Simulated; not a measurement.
`C=C(C)F` → `C=CF` + `[CH2]` (triplet)  (formal loss of a carbene)

Program: an electronic-structure code. Geometries: PBE0-D4/def2-TZVP. ΔE: electronic, gas phase. CCSD(T)/CBS is the MP2 limit (def2-TZVPP, def2-QZVPP) plus CCSD(T) − MP2 in def2-TZVPP, frozen cores. This one scheme is used for every species. Functionals use def2-TZVPP. B3LYP here is the variant with VWN-RPA as its local correlation; programs differ in this. HSE06 is defined as in plane-wave codes. Triplets are unrestricted, without spin–orbit coupling.

`C=C(C)F`:

Cartesian coordinates in Å:
```
C 1.272 -0.471 -0.388
C 0.337 0.329 0.093
C -1.120 0.091 0.202
F 0.684 1.542 0.565
H 2.309 -0.164 -0.407
H 1.005 -1.445 -0.769
H -1.438 0.160 1.246
H -1.671 0.851 -0.359
H -1.379 -0.893 -0.184
```

`C=CF`:

Cartesian coordinates in Å:
```
C -0.045 0.178 -0.677
C 0.080 -0.212 0.574
F -0.486 0.449 1.589
H -0.616 1.059 -0.941
H 0.434 -0.394 -1.459
H 0.634 -1.080 0.914
```

`[CH2]` (triplet):

Cartesian coordinates in Å:
```
C -0.153 -0.093 -0.210
H 0.791 0.318 -0.534
H -0.638 -0.225 0.744
```

| level | ΔE (eV) | difference from CCSD(T)/CBS |
| --- | --- | --- |
| LDA (SPW92) | 5.59 | 0.82 |
| PBE-D4 | 4.85 | 0.08 |
| BLYP-D4 | 4.69 | -0.08 |
| r2SCAN-D4 | 4.58 | -0.19 |
| B97M-V | 4.82 | 0.05 |
| PBE0-D4 | 4.77 | 0.00 |
| B3LYP-D4 | 4.70 | -0.07 |
| r2SCANh-D4 | 4.56 | -0.21 |
| r2SCAN0-D4 | 4.54 | -0.23 |
| HSE06-D4 | 4.77 | 0.00 |
| BHLYP-D4 | 4.59 | -0.18 |
| CAM-B3LYP-D4 | 4.76 | -0.01 |
| ωB97X-V | 4.90 | 0.13 |
| B2PLYP | 4.68 | -0.09 |
| PBE-QIDH | 4.76 | -0.01 |
| revPBE | 4.52 | -0.25 |
| BLYP | 4.56 | -0.21 |
| r2SCAN | 4.56 | -0.21 |
| PBE0 | 4.72 | -0.05 |
| B3LYP | 4.61 | -0.16 |
| r2SCANh | 4.54 | -0.23 |
| r2SCAN0 | 4.52 | -0.25 |
| HSE06 | 4.73 | -0.04 |
| BHLYP | 4.53 | -0.24 |
| CAM-B3LYP | 4.72 | -0.05 |
| LC-ωPBE | 4.68 | -0.09 |
| HF/def2-SVP | 3.34 | -1.43 |
| MP2/def2-SVP | 4.70 | -0.07 |
| CCSD/def2-SVP | 4.51 | -0.26 |
| CCSD(T)/def2-SVP | 4.59 | -0.18 |
| HF/def2-TZVPP | 3.26 | -1.51 |
| MP2/def2-TZVPP | 4.80 | 0.03 |
| SCS-MP2/def2-TZVPP | 4.79 | 0.02 |
| CCSD/def2-TZVPP | 4.54 | -0.23 |
| CCSD(T)/def2-TZVPP | 4.65 | -0.12 |
| HF/def2-QZVPP | 3.26 | -1.51 |
| SCS-MP2/def2-QZVPP | 4.87 | 0.10 |
| HF/CBS(def2) | 3.26 | -1.51 |
| MP2/CBS(def2) | 4.91 | 0.14 |
| CCSD/CBS(def2) | 4.66 | -0.11 |
| CCSD(T)/CBS | 4.77 | 0 |

Largest T1 diagnostic among the species: 0.012.

At CCSD(T), def2-SVP lies −0.18 eV from the extrapolated value and def2-TZVPP −0.12 eV. From PBE to PBE0 (25 % exact exchange), in def2-TZVPP and without D4, ΔE moves by −0.07 eV.

CCSD(T)/CBS has its own doubt, a few kJ/mol and more with outer-core shells, so smaller differences from it don't rank the levels.

Wall-clock times of runs on species here (3 to 9 atoms): CCSD(T)/def2-SVP single point (3 runs), 0.46 to 1.6 s each on 2 to 4 threads; BHLYP-D4/def2-TZVPP single point (3 runs), 0.41 to 1.4 s each on 2 to 4 threads; CAM-B3LYP-D4/def2-TZVPP single point (3 runs), 0.51 to 1.6 s each on 2 to 4 threads; r2SCAN-D4/def2-TZVPP single point (3 runs), 0.91 to 2.5 s each on 2 to 4 threads; CCSD(T)/def2-QZVPP single point, 5.5 s on 2 threads; PBE0-D4/def2-TZVP vibrational analysis (3 runs), 1.9 to 53 s each on 2 to 4 threads. They ran on AMD EPYC 7R13 or Arm Neoverse V1 (where recorded). Some hosts were shared with other jobs. The program was a development build.
